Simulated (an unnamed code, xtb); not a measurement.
PBE against CCSD(T) for CH4, multiplicity 1. Each level is taken at its own relaxed geometries (xtb for GFN1-xTB, GFN2-xTB; the unnamed code for the rest; where no basis is named, def2-TZVP; correlated levels with the program's default frozen cores; DFT functionals carry a dispersion term only where D3 is named; B3LYP without a tag has the VWN-RPA local term).

The structure compared is the lowest at CCSD(T) among those that both levels reach and that pass the checks made (modes over 15 cm⁻¹, clear bonding, no singlet with degenerate open orbitals and, where defined, T1 under 0.022 for singlets or 0.03 for open shells and <S²> within 0.1 of the pure value). Its geometry at CCSD(T):

```xyz
5

C     -0.0001     0.0000     0.0000
H     -0.3150    -0.5456     0.8910
H     -0.3150    -0.5456    -0.8910
H      1.0866     0.1001     0.0000
H     -0.4566     0.9911     0.0000
```
Charge 0, spin multiplicity 1.

| quantity | GFN1-xTB | GFN2-xTB | B3LYP/6-31G* | HF | LDA/6-31G* | PBE | r2SCAN | CCSD(T) |
|---|---|---|---|---|---|---|---|---|
| mean C–H bond (Å) | 1.086 | 1.082 | 1.093 | 1.083 | 1.102 | [?] | 1.089 | 1.091 |
| highest mode (cm⁻¹) | 3128 | 3104 | 3163 | 3250 | 3120 | [?] | 3156 | 3150 |
| harmonic zero-point energy (kcal/mol) | 28.02 | 28.12 | 28.37 | 29.43 | 27.56 | [?] | 28.01 | 28.14 |

Q: Estimate the withheld PBE values from the levels shown.

A: 
- mean C–H bond (Å), PBE: 1.097
- highest mode (cm⁻¹), PBE: 3089
- harmonic zero-point energy (kcal/mol), PBE: 27.33

PBE − CCSD(T): mean C–H bond (Å) +0.005; highest mode (cm⁻¹) -60; harmonic zero-point energy (kcal/mol) -0.81.

The ab initio and DFT runs are restricted. Only some starts were tried; other isomers or loose complexes may lie lower. Modes are matched by rank, not by symmetry. 

CCSD(T) is a level with limits of its own, so these are differences from it and not errors. Differences are taken before rounding.
Bonds are judged by distance (1.2 times the sum of covalent radii, 1.32 for bridging hydrogen, 1.5 where pieces are held stiffly; atoms across a flat four-ring of two O, N, S or halogen bridges, and doubly bridged s-block atoms, are not joined).
